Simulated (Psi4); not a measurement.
# C2H6B (SMILES [BH]CC) at UB3LYP/6-31G(d) (Cartesian functions)

Aim: the vertical doublet–quartet gap of C2H6B at UB3LYP/6-31G* (Cartesian functions), from 2 runs. 

The results are computed with Psi4 1.11.

## 1. Starting point

C2H6B: 9 atoms, total charge 0, spin state doublet. SMILES: `[BH]CC`. Geometry: relaxed at PBE0-D4/def2-TZVP. This is one conformer, not always the lowest.

Bond lengths: B1–C2 1.537 Å, C2–C3 1.524 Å, B1–H4 1.197 Å, C2–H5 1.103 Å, C2–H6 1.103 Å, C3–H7 1.093 Å, C3–H8 1.092 Å, C3–H9 1.092 Å. Some angles: B1–C2–C3 119.1°, B1–C2–H5 105.7°, B1–C2–H6 105.7°, C3–C2–H5 110.9°, C3–C2–H6 110.9°, C2–B1–H4 127.6°, C2–C3–H7 111.8°, C2–C3–H8 110.9°, C2–C3–H9 110.9°, H5–C2–H6 103.0°.

## 2. The energy at UB3LYP/6-31G(d) (Cartesian functions)

calc.in

```
memory 1600 mb

molecule m {
  0 2
  B     -1.415300     0.517300    -0.623600
  C      0.077500     0.346900    -0.300600
  C      0.504700    -0.731500     0.688600
  H     -1.915600     1.307200    -1.370300
  H      0.580700     0.211000    -1.273200
  H      0.428600     1.341200     0.024500
  H      1.588300    -0.746200     0.828800
  H      0.197300    -1.721000     0.344100
  H      0.042200    -0.571000     1.664600
  units angstrom
  symmetry c1
}

set basis 6-31G*
set reference uks
set puream false
set e_convergence 1e-09
set d_convergence 1e-08
set scf_type pk
set dft_radial_points 99
set dft_spherical_points 590
set maxiter 200

e_tot, wfn = energy("b3lyp", return_wfn=True)
oeprop(wfn, "LOWDIN_CHARGES", "WIBERG_LOWDIN_INDICES", "MULLIKEN_CHARGES")
```

Started as:

```bash
$ psi4 calc.in calc.out -n 1
```

calc.out:

```text
[...]
  Running in c1 symmetry.
[...]
  Nuclear repulsion =   63.154065235926765
[...]
  Multiplicity = 2
[...]
  Nalpha       = 12
  Nbeta        = 11
[...]
    Number of basis functions: 57
[...]
   @UKS iter   1:  -104.31759549379501   -3.73340e-01   1.23346e-02 ADIIS/DIIS
[...]
   @UKS iter  12:  -104.58195646756339   -4.97380e-13   3.10364e-09 DIIS
[...]
   @S^2 Observed:                7.510977461E-01
[...]
    Orbital Energies [Eh]
    ---------------------
    Alpha Occupied:
       1A    -10.175030     2A    -10.174793     3A     -6.767560
       4A     -0.760204     5A     -0.629498     6A     -0.465913
       7A     -0.442971     8A     -0.419070     9A     -0.368981
      10A     -0.351189    11A     -0.324935    12A     -0.177510
    Alpha Virtual:
      13A     -0.044377    14A      0.104935    15A      0.147058
      16A      0.147574    17A      0.162768    18A      0.193213
      19A      0.199117    20A      0.241866    21A      0.267934
      22A      0.439744    23A      0.450192    24A      0.463461
      25A      0.476151    26A      0.553176    27A      0.574239
[...]
  @UKS Final Energy:  -104.58195646756339
   => Energetics <=
    Nuclear Repulsion Energy =             63.1540652359267654
    One-Electron Energy =                -263.6168762448161829
    Two-Electron Energy =                 109.7343342746838601
    DFT Exchange-Correlation Energy =     -13.8534797333578243
    Empirical Dispersion Energy =           0.0000000000000000
    VV10 Nonlocal Energy =                  0.0000000000000000
    Total Energy =                       -104.5819564675633870
[...]
 Multipole Moments:
 ------------------------------------------------------------------------------------
     Multipole            Electronic (a.u.)      Nuclear  (a.u.)        Total (a.u.)
 ------------------------------------------------------------------------------------
 L = 1.  Multiply by 2.5417464519 to convert [e a0] to [Debye]
 Dipole X            :         -2.7010357            3.0858239            0.3847883
 Dipole Y            :          0.8462280           -0.7633102            0.0829178
 Dipole Z            :         -1.0530616            1.0258563           -0.0272053
 Magnitude           :                                                    0.3945599
[...]
  Mulliken Charges: (a.u.)
   Center  Symbol    Alpha    Beta     Spin     Total
       1     B     2.94044  1.97379  0.96665  0.08577
       2     C     3.18218  3.19927 -0.01709 -0.38145
       3     C     3.22000  3.20936  0.01064 -0.42936
       4     H     0.51683  0.50803  0.00880 -0.02486
       5     H     0.42739  0.41524  0.01214  0.15737
       6     H     0.42737  0.41525  0.01211  0.15738
       7     H     0.43214  0.42982  0.00232  0.13804
       8     H     0.42683  0.42462  0.00221  0.14855
       9     H     0.42683  0.42462  0.00221  0.14855
   Total alpha = 12.00000, Total beta = 11.00000, Total charge =  0.00000
[...]
```

Wall time 15 s (1 thread of Intel Xeon 6975P-C (Granite Rapids), shared host); peak memory 1 GiB.

## 3. The quartet: energy and forces at UB3LYP/6-31G(d) (Cartesian functions)

c2h6b.inp

```
memory 1.6 GB

molecule molecule1 {
  0 4
  B     -1.415300     0.517300    -0.623600
  C      0.077500     0.346900    -0.300600
  C      0.504700    -0.731500     0.688600
  H     -1.915600     1.307200    -1.370300
  H      0.580700     0.211000    -1.273200
  H      0.428600     1.341200     0.024500
  H      1.588300    -0.746200     0.828800
  H      0.197300    -1.721000     0.344100
  H      0.042200    -0.571000     1.664600
  symmetry c1
}

set globals {
  basis 6-31G*
  reference uks
  puream false
  e_convergence 1e-09
  d_convergence 1e-08
  scf_type pk
  dft_radial_points 99
  dft_spherical_points 590
  maxiter 200
}

result, w = gradient("b3lyp", return_wfn=True)
oeprop(w, "MAYER_INDICES", "QUADRUPOLE", "MULLIKEN_CHARGES")
```

Started as:

```bash
$ psi4 -n 1 c2h6b.inp c2h6b.out
```

c2h6b.out, shortened:

```text
[...]
  Running in c1 symmetry.
[...]
  Nuclear repulsion =   63.154065235926765
[...]
  Multiplicity = 4
[...]
  Nalpha       = 13
  Nbeta        = 10
[...]
    Number of basis functions: 57
[...]
   @UKS iter   1:  -104.15289646692609   -2.08641e-01   1.08155e-02 DIIS/ADIIS
[...]
   @UKS iter  14:  -104.37777920897089   -1.57740e-12   5.21428e-09 DIIS
[...]
   @S^2 Observed:                3.752203191E+00
[...]
  @UKS Final Energy:  -104.37777920897089
   => Energetics <=
    Nuclear Repulsion Energy =             63.1540652359267654
    One-Electron Energy =                -262.9262038440797937
    Two-Electron Energy =                 109.2117757234970412
    DFT Exchange-Correlation Energy =     -13.8174163243149071
    Empirical Dispersion Energy =           0.0000000000000000
    VV10 Nonlocal Energy =                  0.0000000000000000
    Total Energy =                       -104.3777792089708925
[...]
  -Total Gradient:
     Atom            X                  Y                   Z
    ------   -----------------  -----------------  -----------------
       1        0.090447780006     0.041981962169    -0.025996726231
       2       -0.113207616792    -0.023404196462     0.007153259809
       3        0.041769956166     0.004531703103     0.000951172844
       4       -0.011580156996    -0.022104458315     0.017909877755
       5        0.001185479750     0.006378865996     0.002757478262
       6        0.002255623514    -0.001662442991    -0.006473557062
       7       -0.008727307557    -0.007921994952     0.005880457029
       8       -0.001313840547     0.002860276204     0.000942418045
       9       -0.000828931026    -0.000660474118    -0.003123606412
[...]
 Multipole Moments:
 ------------------------------------------------------------------------------------
[...]
```

It took 20 s on 1 thread of Intel Xeon 6975P-C (Granite Rapids), shared host; peak memory 1 GiB.

## 4. Outcome

At UB3LYP/6-31G* (Cartesian functions):

```
                                        quantity          value
                           doublet: total energy  -104.58196 Eh
                          doublet: dipole moment         1.00 D
     doublet: HOMO energy (highest over α and β)       -4.83 eV
      doublet: LUMO energy (lowest over α and β)       -1.21 eV
                                   doublet: ⟨S²⟩          0.751
                           quartet: total energy  -104.37778 Eh
                          quartet: dipole moment         3.05 D
     quartet: HOMO energy (highest over α and β)       -3.15 eV
                                   quartet: ⟨S²⟩          3.752
               quartet: largest force on an atom     5.956 eV/Å
vertical energy of the quartet above the doublet       5.556 eV
```

In words: At this shape the quartet lies 5.56 eV (536 kJ/mol) above the doublet. Mulliken charges (doublet) run from -0.43 on C3 to +0.16 on H6; they depend strongly on the basis.
